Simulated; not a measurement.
A made-up structure of C4H5 (charge -1), singlet:

```
9
angstrom
C -0.2241 1.2649 -0.8735
C 0.0272 0.3216 0.0691
C 0.6583 -0.2233 1.1578
C -0.2883 -1.1001 0.3731
H -1.0076 1.1225 -1.6124
H 1.2777 -0.7856 1.8088
H 1.7191 -0.3739 1.3335
H -1.2447 -1.3991 0.8211
H 0.0529 -1.8277 -0.3831
```

It is relaxed with PBE-D4/def2-SVPD and then PBE0-D4/def2-TZVPD. Atoms count as bonded within 1.22 times the sum of their covalent radii (H–H: 0.88 Å). The end point is not checked to be a true minimum.

Does its bonding change? (A judgement: the text doesn't fix the answer.)

By the calculation: Yes. Formed: none; broken: H6–H7.

Where it ends: The first stage lowers the energy by 5.28 eV in 14 steps. It ends as C₄H₅ ([CH][C]1[CH2][CH2]1), total charge -1:
| atom | x (Å) | y (Å) | z (Å) |
| --- | --- | --- | --- |
| C1 | -0.1904 | 1.3841 | -0.6635 |
| C2 | 0.0430 | 0.2562 | 0.0053 |
| C3 | 0.8517 | -0.3993 | 1.0462 |
| C4 | -0.2381 | -1.1778 | 0.2953 |
| H5 | -1.0148 | 1.1960 | -1.3884 |
| H6 | 0.6701 | -0.1769 | 2.1000 |
| H7 | 1.8898 | -0.6704 | 0.8417 |
| H8 | -1.1303 | -1.4594 | 0.8582 |
| H9 | 0.0894 | -1.9531 | -0.4004 |

Labels in which every atom is bracketed show which atoms are joined, not bond orders.

For scale, one of the runs: PBE0-D4/def2-TZVPD relaxation, 193 basis functions, launched by `dft run in.yaml --threads 2 --pin off --events-out ev --progress --plain --max-ram 4352MiB`. The run took about 25 s on 2 CPU threads of an Arm Neoverse V2 (shared host).
